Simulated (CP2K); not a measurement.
# HNO3 (peroxynitrous acid), step by step, part 2 of 2

CP2K 2026.2. The steps go on from the part before.

## (5) The energy at RPA@PBE/cc-pVDZ (density fitting, minimax 1, quadrature points 10) (run 5)

Contents of molecule.inp:

```
&GLOBAL
  PROJECT molecule
  RUN_TYPE ENERGY
  PRINT_LEVEL MEDIUM
&END
&FORCE_EVAL
  METHOD Quickstep
  &DFT
    BASIS_SET_FILE_NAME ./cc_pvdz.basis
    POTENTIAL_FILE_NAME POTENTIAL
    AUTO_BASIS RI_AUX MEDIUM
    SORT_BASIS EXP
    &QS
      METHOD GAPW
      EPS_DEFAULT 1.0E-10
    &END
    &MGRID
      CUTOFF 280
      REL_CUTOFF 50
      NGRIDS 4
    &END
    &POISSON
      PERIODIC NONE
      POISSON_SOLVER MULTIPOLE
    &END
    &SCF
      SCF_GUESS EHT
      EPS_SCF 1.0E-06
      MAX_SCF 50
      &OT
        MINIMIZER DIIS
        PRECONDITIONER FULL_ALL
      &END
      &OUTER_SCF
        EPS_SCF 1.0E-06
        MAX_SCF 10
      &END
    &END
    &XC
      &XC_FUNCTIONAL PBE
      &END
      # correlation from orbitals
      &WF_CORRELATION
        &RI_RPA
          QUADRATURE_POINTS 10
          MINIMAX_QUADRATURE T
          # exact exchange
          &HF
            FRACTION 1
            &SCREENING
              EPS_SCHWARZ 1.0E-09
            &END
            &MEMORY
              MAX_MEMORY 1050
            &END
          &END
        &END
        MEMORY 900
        &INTEGRALS
          ERI_METHOD OS
        &END
        &LOW_SCALING
        &END
      &END
    &END
    &PRINT
      &MOMENTS
        PERIODIC F
        REFERENCE COM
        MAX_MOMENT 1
      &END
      &MO_CUBES
        NLUMO 1
        NHOMO -1
        WRITE_CUBE F
      &END
      &HIRSHFELD OFF
      &END
    &END
  &END
  &SUBSYS
    &CELL
      ABC 9 8.8 8.8
      PERIODIC NONE
    &END
    &COORD
      O      0.065910    -0.913420     1.047340
      N     -0.887330    -0.616080     0.379900
      O     -0.768700     0.249290    -0.545570
      O      0.510450     0.860430    -0.776300
      H      1.079670     0.419780    -0.105350
    &END
    &TOPOLOGY
      &CENTER_COORDINATES
      &END
    &END
    &KIND O
      BASIS_SET cc-pVDZ
      POTENTIAL ALL
    &END
    &KIND N
      BASIS_SET cc-pVDZ
      POTENTIAL ALL
    &END
    &KIND H
      BASIS_SET cc-pVDZ
      POTENTIAL ALL
    &END
  &END
&END
```

Started as:

```bash
$ OMP_NUM_THREADS=1 cp2k.psmp molecule.inp > molecule.out
```

The program printed:

```text
CP2K| version string:                                       CP2K version 2026.2
 CP2K| Input file name                                              molecule.inp

 GLOBAL| Basis set file name                                     ./cc_pvdz.basis
 GLOBAL| Potential file name                                           POTENTIAL
 GLOBAL| Coordinate file name                                      __STD_INPUT__
 GLOBAL| Method name                                                        CP2K
 GLOBAL| Project name                                                   molecule
 GLOBAL| Run type                                                         ENERGY
 GLOBAL| FFT library                                                       FFTW3
 GLOBAL| Diagonalization library                                       ScaLAPACK
 GLOBAL| Global print level                                               MEDIUM
 GLOBAL| Total number of message passing processes                             1
 GLOBAL| Number of threads for this process                                    1
 GLOBAL| CPU model name                          Intel(R) Xeon(R) Platinum 8488C

 CELL| Volume [angstrom^3]:                                           696.960000
 CELL| Vector a [angstrom]:       9.000     0.000     0.000   |a| =     9.000000
 CELL| Vector b [angstrom]:       0.000     8.800     0.000   |b| =     8.800000
 CELL| Vector c [angstrom]:       0.000     0.000     8.800   |c| =     8.800000
 CELL| Angle (b,c), alpha [degree]:                                    90.000000
 CELL| Angle (a,c), beta  [degree]:                                    90.000000
 CELL| Angle (a,b), gamma [degree]:                                    90.000000
 CELL| Numerically orthorhombic:                                             YES
 CELL| Periodicity                                                          NONE

 GENERATE|  Preliminary Number of Bonds generated:                             0
 GENERATE|  Achieved consistency in connectivity generation.

 PW_GRID| Information for grid number                                          1
 PW_GRID| Cutoff [a.u.]                                                     39.3
 PW_GRID| spherical cutoff:                                                   NO
 PW_GRID|   Bounds   1              0      49                Points:          50
 PW_GRID|   Bounds   2              0      49                Points:          50
 PW_GRID|   Bounds   3              0      49                Points:          50
 PW_GRID| Volume element (a.u.^3)  0.3763E-01     Volume (a.u.^3)      4703.3193
 PW_GRID| Grid span                                                    HALFSPACE

 DFT| Spin restricted Kohn-Sham (RKS) calculation                            RKS
 DFT| Multiplicity                                                             1
 DFT| Number of spin states                                                    1
 DFT| Charge                                                                   0
 DFT| Self-interaction correction (SIC)                                       NO
 DFT| Cutoffs: density                                              1.000000E-10
 DFT|          gradient                                             1.000000E-10
 DFT|          tau                                                  1.000000E-10
 DFT|          cutoff_smoothing_range                               0.000000E+00
 DFT| XC density smoothing                                                  NONE
 DFT| XC derivatives                                                          PW

 FUNCTIONAL| PBE:

 QS| Method:                                                                GAPW
 QS| Density plane wave grid type                        NON-SPHERICAL FULLSPACE
 QS| Number of grid levels:                                                    4
 QS| Density cutoff [a.u.]:                                                140.0
 QS| Multi grid cutoff [a.u.]: 1) grid level                               140.0
 QS|                           2) grid level                                46.7
 QS|                           3) grid level                                15.6
 QS|                           4) grid level                                 5.2
 QS| Grid level progression factor:                                          3.0
 QS| Relative density cutoff [a.u.]:                                        25.0
 QS| Interaction thresholds: eps_pgf_orb:                                1.0E-05
 QS|                         eps_filter_matrix:                          0.0E+00
 QS|                         eps_core_charge:                            1.0E-12
 QS|                         eps_rho_gspace:                             1.0E-10
 QS|                         eps_rho_rspace:                             1.0E-10
 QS|                         eps_gvg_rspace:                             1.0E-05
 QS|                         eps_ppl:                                    1.0E-02
 QS|                         eps_ppnl:                                   1.0E-07
 QS| GAPW|      One center basis from orbital basis primitives
 QS| GAPW|                   eps_fit:                                    1.0E-04
 QS| GAPW|                   eps_iso:                                    1.0E-12
 QS| GAPW|                   eps_svd:                                    1.0E-08
 QS| GAPW|                   eps_cpc:                                    1.0E-10
 QS| GAPW|   atom-r-grid: quadrature:                                     GC_LOG
 QS| GAPW|      atom-s-grid:  max l :                                          4
 QS| GAPW|      max_l_rho0 :                                                   2

 ATOMIC KIND INFORMATION

  1. Atomic kind: O                                     Number of atoms:       3

     Orbital Basis Set                                                   cc-pVDZ

       Number of orbital shell sets:                                           3
       Number of orbital shells:                                               6
       Number of primitive Cartesian functions:                               14
       Number of Cartesian basis functions:                                   15
       Number of spherical basis functions:                                   14
       Norm type:                                                              2

     RI Auxiliary Basis Set                                     O-RI-AUX-cc-pVDZ

       Number of orbital shell sets:                                           2
       Number of orbital shells:                                              28
       Number of primitive Cartesian functions:                               12
       Number of Cartesian basis functions:                                   93
       Number of spherical basis functions:                                   82
       Norm type:                                                              2

       Atomic covalent radius [Angstrom]:                                  0.730

       Atomic van der Waals radius [Angstrom]:                             1.520

     The atoms of this atomic kind are PAW atoms (GAPW):
       Hard Gaussian function radius:                                      1.512
       Rho0 radius:                                                        1.512
       Maximum GTO radius used for PAW projector construction:            24.566

     GAPW Soft Basis Set                                            cc-pVDZ_soft

       Number of orbital shell sets:                                           3
       Number of orbital shells:                                               6
       Number of primitive Cartesian functions:                                6
       Number of Cartesian basis functions:                                   15
       Number of spherical basis functions:                                   14
       Norm type:                                                              2

     AE Potential information for                                            ALL
       Gaussian exponent of the core charge distribution:               8.154466
       Electronic configuration (s p d ...):                           4   4   0

  2. Atomic kind: N                                     Number of atoms:       1

     Orbital Basis Set                                                   cc-pVDZ

       Number of orbital shell sets:                                           3
       Number of orbital shells:                                               6
       Number of primitive Cartesian functions:                               14
       Number of Cartesian basis functions:                                   15
       Number of spherical basis functions:                                   14
       Norm type:                                                              2

     RI Auxiliary Basis Set                                     N-RI-AUX-cc-pVDZ

       Number of orbital shell sets:                                           2
       Number of orbital shells:                                              28
       Number of primitive Cartesian functions:                               12
       Number of Cartesian basis functions:                                   93
       Number of spherical basis functions:                                   82
       Norm type:                                                              2

       Atomic covalent radius [Angstrom]:                                  0.750

       Atomic van der Waals radius [Angstrom]:                             1.550

     The atoms of this atomic kind are PAW atoms (GAPW):
       Hard Gaussian function radius:                                      1.512
       Rho0 radius:                                                        1.512
       Maximum GTO radius used for PAW projector construction:            24.566

     GAPW Soft Basis Set                                            cc-pVDZ_soft

       Number of orbital shell sets:                                           3
       Number of orbital shells:                                               6
       Number of primitive Cartesian functions:                                7
       Number of Cartesian basis functions:                                   15
       Number of spherical basis functions:                                   14
       Norm type:                                                              2

     AE Potential information for                                            ALL
       Gaussian exponent of the core charge distribution:               5.979100
       Electronic configuration (s p d ...):                           4   3   0

  3. Atomic kind: H                                     Number of atoms:       1

     Orbital Basis Set                                                   cc-pVDZ

       Number of orbital shell sets:                                           2
       Number of orbital shells:                                               3
       Number of primitive Cartesian functions:                                5
       Number of Cartesian basis functions:                                    5
       Number of spherical basis functions:                                    5
       Norm type:                                                              2

     RI Auxiliary Basis Set                                     H-RI-AUX-cc-pVDZ

       Number of orbital shell sets:                                           2
       Number of orbital shells:                                              10
       Number of primitive Cartesian functions:                                9
       Number of Cartesian basis functions:                                   17
       Number of spherical basis functions:                                   16
       Norm type:                                                              2

       Atomic covalent radius [Angstrom]:                                  0.320

       Atomic van der Waals radius [Angstrom]:                             1.090

     The atoms of this atomic kind are PAW atoms (GAPW):
       Hard Gaussian function radius:                                      1.200
       Rho0 radius:                                                        1.200
       Maximum GTO radius used for PAW projector construction:            24.566

     GAPW Soft Basis Set                                            cc-pVDZ_soft

       Number of orbital shell sets:                                           2
       Number of orbital shells:                                               3
       Number of primitive Cartesian functions:                                4
       Number of Cartesian basis functions:                                    5
       Number of spherical basis functions:                                    5
       Norm type:                                                              2

     AE Potential information for                                            ALL
       Gaussian exponent of the core charge distribution:              12.500000
       Electronic configuration (s p d ...):                           1   0   0

 MOLECULE KIND INFORMATION

 All atoms are their own molecule, skipping detailed information

 TOTAL NUMBERS AND MAXIMUM NUMBERS

  Total number of            - Atomic kinds:                                   3
                             - Atoms:                                          5
                             - Shell sets:                                    14
                             - Shells:                                        27
                             - Primitive Cartesian functions:                 61
                             - Cartesian basis functions:                     65
                             - Spherical basis functions:                     61

  Maximum angular momentum of the orbital basis functions:                     2

 MODULE QUICKSTEP: ATOMIC COORDINATES IN ANGSTROM

   Atom Kind Element         X             Y             Z       Z(eff)     Mass
      1    1 O     8      4.469740      3.513075      5.311820   8.0000  15.9994
      2    2 N     7      3.516500      3.810415      4.644380   7.0000  14.0067
      3    1 O     8      3.635130      4.675785      3.718910   8.0000  15.9994
      4    1 O     8      4.914280      5.286925      3.488180   8.0000  15.9994
      5    3 H     1      5.483500      4.846275      4.159130   1.0000   1.0079

 SCF PARAMETERS         Density guess:                                       EHT
                        --------------------------------------------------------
                        max_scf:                                              50
                        max_scf_history:                                       0
                        max_diis:                                              4
                        --------------------------------------------------------
                        eps_scf:                                        1.00E-06
                        eps_scf_history:                                0.00E+00
                        eps_diis:                                       0.00E+00
                        eps_eigval:                                     1.00E-05
                        --------------------------------------------------------
                        level_shift [a.u.]:                             0.000000
                        --------------------------------------------------------
                        Outer loop SCF in use
                        No variables optimised in outer loop
                        eps_scf                                         1.00E-06
                        max_scf                                               10
                        No outer loop optimization
                        step_size                                       5.00E-01

 PW_GRID| Information for grid number                                          2
 PW_GRID| Cutoff [a.u.]                                                    140.0
 PW_GRID| spherical cutoff:                                                   NO
 PW_GRID|   Bounds   1            -48      47                Points:          96
 PW_GRID|   Bounds   2            -45      44                Points:          90
 PW_GRID|   Bounds   3            -45      44                Points:          90
 PW_GRID| Volume element (a.u.^3)  0.6049E-02     Volume (a.u.^3)      4703.3193
 PW_GRID| Grid span                                                    FULLSPACE
 [... coarser grids ...]

 POISSON| Solver                                             MULTIPOLE (Bloechl)
 POISSON| Periodicity                                                       NONE

 RI-RPA| using GPW style

  HFX_INFO| Replica ID:                                                        1
  HFX_INFO| FRACTION:                                               1.0000000000
  HFX_INFO| Interaction Potential:                                       COULOMB
  HFX_INFO| EPS_SCHWARZ:                                                 1.0E-09
  HFX_INFO| EPS_SCHWARZ_FORCES                                           1.0E-07
  HFX_INFO| EPS_STORAGE_SCALING:                                         1.0E+00
  HFX_INFO| NBINS:                                                            64
  HFX_INFO| BLOCK_SIZE:                                                        1
  HFX_INFO| Number of periodic shells considered:                           NONE
  HFX_INFO| Number of periodic cells considered:                            NONE

 *** WARNING in qs_eht_guess.F:139 :: EHT has different number of ***
 *** electrons than calculation method.                           ***

 *******************************************************************************
 *   ___                                                                       *
 *  /   \                                                                      *
 * [ABORT]                                                                     *
 *  \___/                            EHT Initial Guess                         *
 *    |                                                                        *
 *  O/|                                                                        *
 * /| |                                                                        *
 * / \                                                      qs_eht_guess.F:140 *
 *******************************************************************************

 ===== Routine Calling Stack =====

            6 calculate_eht_guess
            5 calculate_first_density_matrix
            4 scf_env_initial_rho_setup
            3 init_scf_run
            2 qs_energies
            1 CP2K
```

It took 1.2 s on 1 thread of Intel Xeon Platinum 8488C (Sapphire Rapids), shared host; peak memory 0.32 GiB.

The program broke off before the end.

## (6) All runs side by side

| run | starting guess | energy (Eh) | dipole moment (D) | HOMO energy (eV) | LUMO energy (eV) | wall time |
| --- | --- | --- | --- | --- | --- | --- |
| 1 | atomic | -280.444679 | 0.84 | -6.73 | -2.98 | 22 s |
| 2 | core | -280.444679 | 0.84 | -6.73 | -2.98 | 35 s |
| 3 | random | -280.444676 | 0.84 | -6.73 | -2.98 | 35 s |
| 4 | mopac | -280.444681 | 0.84 | -6.73 | -2.98 | 23 s |
| 5 | eht | refused | – | – | – | 1.2 s |

## (7) Outcome

This closing draws on all 2 parts.

| quantity | value |
| --- | --- |
| run 4, RPA@PBE/cc-pVDZ: total energy | -280.44468 Eh |
| run 4, RPA@PBE/cc-pVDZ: dipole moment (of the density that the program reports) | 0.84 D |
| run 4, RPA@PBE/cc-pVDZ: HOMO energy (PBE Kohn–Sham orbitals) | -6.73 eV |
| run 4, RPA@PBE/cc-pVDZ: LUMO energy (PBE Kohn–Sham orbitals) | -2.98 eV |
| run 4, RPA@PBE/cc-pVDZ: HOMO–LUMO gap (PBE Kohn–Sham orbitals) | 3.75 eV |
| run 4, RPA@PBE/cc-pVDZ: RPA correlation energy | -1095.2 mEh |

**Reading.** The lowest energy is that of run 4; the highest lies 0.000 eV above it. All runs together took 1.9 min, the longest 35 s. 1 of the 5 runs did not end normally.
